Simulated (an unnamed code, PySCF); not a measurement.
System: C4H6 (charge 0, singlet). 
Geometry from a B3LYP-D3(BJ)/def2-TZVP (unnamed code) optimisation:
SMILES: C1[C@H]2[C@@H]1C2
```xyz
10

C     -0.0068     1.1349     0.3090
C      0.0062    -1.1329     0.3165
C      0.7428     0.0032    -0.3166
C     -0.7422    -0.0053    -0.3179
H     -0.0083     1.2368     1.3937
H     -0.0117     2.0774    -0.2278
H      0.0058    -1.2276     1.4018
H      0.0121    -2.0789    -0.2142
H      1.4255     0.0044    -1.1486
H     -1.4234    -0.0119    -1.1511
```

Dipole moments at this geometry, in debye (magnitudes).

```tsv
level	program	dipole (D)
HF/def2-TZVPD	PySCF	…
PBE0/def2-TZVPD	PySCF	0.70
r2SCANh/def2-TZVPD	unnamed code	0.71
r2SCAN0/def2-TZVPD	unnamed code	0.71
CCSD(T)/aug-cc-pVDZ	unnamed code	…
```

### Question
Complete the blanks.

### Answer

- HF/def2-TZVPD, dipole (D): 0.69
- CCSD(T)/aug-cc-pVDZ, dipole (D): 0.69
